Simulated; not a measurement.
Input for the program: U-wB97X-V/cc-pVTZ on N2, a point of a bond scan (R = 4.364 Å).

Input:
```yaml
crystal:
  periodic: [false, false, false]
  atoms:
    - {symbol: N, position_ang: [-0.00000000, -0.00000000, -0.54544860]}
    - {symbol: N, position_ang: [0.00000000, 0.00000000, 3.81814020]}
basis:
  gaussian:
    orbitals: cc-pVTZ
hamiltonian:
  xc: {name: wB97X-V}
magnetization: {spin_polarized: true, initial_magnetization: 0}
```

Output:

```
Functional definition: wB97X-V
[...]
integrals: 0.01 GiB planned
350 factors; their error is unknown
integrals: 0.04 GiB planned
54 factors; integrals over basis functions are off by at most 1.2e-4 eV
mean field: 0.16 GiB planned
mean field evaluation 1: about -2956.1856 eV, gradient 4.5e0 eV
mean field evaluation 2: about -2956.2518 eV, gradient 2.3e0 eV
mean field evaluation 4: about -2956.2706 eV, gradient 1.3e-1 eV
mean field evaluation 8: about -2956.2651 eV, gradient 6.2e-1 eV
mean field evaluation 16: about -2957.3069 eV, gradient 4.0e0 eV
mean field evaluation 32: about -2968.1747 eV, gradient 1.4e-5 eV
mean field evaluation 64: about -2970.6092 eV, gradient 8.7e-6 eV
mean field -2970.60917913 eV, -109.1678737820 hartree, gradient 8.7e-6 eV, S^2 3.005965; 4 other end points of the search recorded, 0 dependent functions left out
reference -2970.60918010 eV, -109.1678738173 hartree; 7, 7 occupied and 53, 53 virtual orbitals, 350 factors
Total energy: -2970.60918010 eV, -109.1678738173 hartree
```

Self-consistency was reached. Its determinant has ⟨S²⟩ = 3.01, a mixture of spin states.

Cost: around 13 core-seconds (rough).
